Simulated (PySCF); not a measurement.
Gas-phase reaction: 3 t-C2H2Cl2 + 5 H2 ⇌ 2 CCl3 + 4 CH4

Computed with PySCF and rigid-rotor harmonic-oscillator thermochemistry at 1 bar. † marks an energy on the PBE0/def2-TZVP geometry and frequencies. MP2 and CCSD(T) freeze the core. Open shells (unrestricted): CCl3 (multiplicity 2); the rest are closed-shell singlets. MP2 isn't extrapolated to the basis-set limit; its ΔH°(298 K) is -176.4 kJ in def2-SVP and -145.0 kJ in def2-TZVPP. CCSD(T) isn't extrapolated to the basis-set limit; its ΔH°(298 K) is -183.3 kJ in def2-SVP and -160.9 kJ in def2-TZVPP. The harmonic model lacks anharmonicity and excited electronic states, which grow with temperature; levels with a mode under 35 cm⁻¹ are left out.

```csv
level,"ΔE electronic, kJ","ΔH°(298 K), kJ","ΔS°(298 K), J/K","ΔG°(1000 K), kJ"
CCSD(T)/def2-SVP†,-274,-183,-174,25
HF/def2-TZVP†,-373,-282,-174,-74
M06-2X/def2-TZVP†,-240,-149,-174,59
MP2/def2-SVP†,-267,-176,-174,32
MP2/def2-TZVPP†,-235,-145,-174,64
PBE/def2-TZVP†,-276,-186,-174,23
LDA/def2-TZVP†,-304,-214,-174,-5
```
ΔH° is lowest at HF/def2-TZVP† and highest at MP2/def2-TZVPP†. No reference value is set beside these.
